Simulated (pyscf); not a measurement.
Elementary routes open to O=SnH–OH (SMILES [O]=[SnH][OH]) in the gas phase (singlet surface):
A. O=Sn: (SMILES [O]=[Sn]) [singlet] + H₂O (SMILES O) (O–Sn, H–Sn broken; H–O formed)
B. O=Sn=O (SMILES [O]=[Sn]=[O]) + H₂ (SMILES [H][H]) (H–Sn, H–O broken; H–H formed)

Optimised with ωB97X-D3(BJ)/def2-SVP in PySCF.

Task: Rank the routes by free-energy barrier at 1200 K, lowest first, for ωB97M-D3(BJ)/def2-TZVP energies (ideal gas, 1 atm, RRHO with modes under 100 cm⁻¹ raised to 100, one conformer, R ln 2 for chiral ones without a mode under 150 cm⁻¹).

Result: A (1.51 eV), B (2.93 eV)

Route A is the fastest of these, ahead of the next by 1.43 eV. The most stable products are those of A (ΔG = -2.26 eV), so kinetics and thermodynamics agree. At 298 K A is still the fastest. A: On the product side the descent ends in an adduct with a O–Sn contact, 0.60 eV under the separated species and 2.96 eV under the saddle at ωB97X-D3(BJ)/def2-TZVP. B: On the reactant side the descent ends in a point that may be a rotor saddle (no frequency run), 0.12 eV over the lowest minimum found and 2.86 eV under the saddle at ωB97X-D3(BJ)/def2-TZVP. Only these routes are compared; each barrier is that of the saddle found, and lower ones may exist. Elements past Kr carry the def2 core potentials, without spin-orbit coupling.
